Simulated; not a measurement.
Input (HSE06/def2-TZVPD):

Input:
```yaml
crystal:
  periodic: [false, false, false]
  atoms:
    - {symbol: H, position_ang: [0.01447342, 0.08638095, 2.15652780]}
    - {symbol: N, position_ang: [0.00783130, 0.06957397, 1.15314312]}
    - {symbol: C, position_ang: [0.00674851, 1.15106397, 0.33837805]}
    - {symbol: C, position_ang: [-0.00183715, -1.06265205, 0.35791557]}
    - {symbol: C, position_ang: [-0.00329642, 0.78425359, -0.97400704]}
    - {symbol: C, position_ang: [-0.00878289, -0.64908884, -0.95028013]}
    - {symbol: H, position_ang: [-0.00286866, -2.04741204, 0.79197534]}
    - {symbol: H, position_ang: [-0.00643389, 1.42496570, -1.83754978]}
    - {symbol: H, position_ang: [-0.01698230, -1.29241246, -1.81499389]}
basis:
  gaussian:
    orbitals: def2-TZVPD
hamiltonian:
  xc: {name: HSE06}
magnetization: {spin_polarized: true, initial_magnetization: 1}
output: {forces: true}
```

Output:

```
Functional definition: HSE06
integrals: 0.14 GiB planned
1079 factors; their error is unknown
integrals: 0.18 GiB planned
131 factors; integrals over basis functions are off by at most 6.2e-7 eV
mean field: 1.66 GiB planned
mean field evaluation 1: about -5686.0771 eV, gradient 4.4e1 eV
mean field evaluation 2: about -5675.4721 eV, gradient 6.4e1 eV
mean field evaluation 4: about -5694.9324 eV, gradient 6.5e0 eV
mean field evaluation 8: about -5695.1432 eV, gradient 1.7e-1 eV
mean field evaluation 16: about -5695.1467 eV, gradient 1.5e-3 eV
mean field -5695.14669036 eV, -209.2927805618 hartree, gradient 5.3e-5 eV, S^2 0.761611; 1 other end points of the search recorded, 0 dependent functions left out
the calculation of the forces begins
reference -5695.14673083 eV, -209.2927820489 hartree; 18, 17 occupied and 203, 204 virtual orbitals, 1079 factors
Total energy: -5695.14673083 eV, -209.2927820489 hartree
Atom 0 at     0.014473     0.086381     2.156528 Å, force    -0.000025     0.001813    -0.004921 eV/Å
Atom 1 at     0.007831     0.069574     1.153143 Å, force    -0.002442    -0.045571    -0.345187 eV/Å
Atom 2 at     0.006749     1.151064     0.338378 Å, force    -0.001063    -0.307435     0.022401 eV/Å
Atom 3 at    -0.001837    -1.062652     0.357916 Å, force     0.001611     0.401702     0.004564 eV/Å
Atom 4 at    -0.003296     0.784254    -0.974007 Å, force     0.000433    -0.195220     0.183259 eV/Å
Atom 5 at    -0.008783    -0.649089    -0.950280 Å, force     0.002126     0.203423     0.202150 eV/Å
Atom 6 at    -0.002869    -2.047412     0.791975 Å, force    -0.000022    -0.061992     0.033849 eV/Å
Atom 7 at    -0.006434     1.424966    -1.837550 Å, force    -0.000129     0.048122    -0.048616 eV/Å
Atom 8 at    -0.016982    -1.292412    -1.814994 Å, force    -0.000488    -0.044842    -0.047498 eV/Å
Dipole moment:     0.001467    -0.157466     0.318389 e Å
```

It need not be the lowest isomer of its formula.
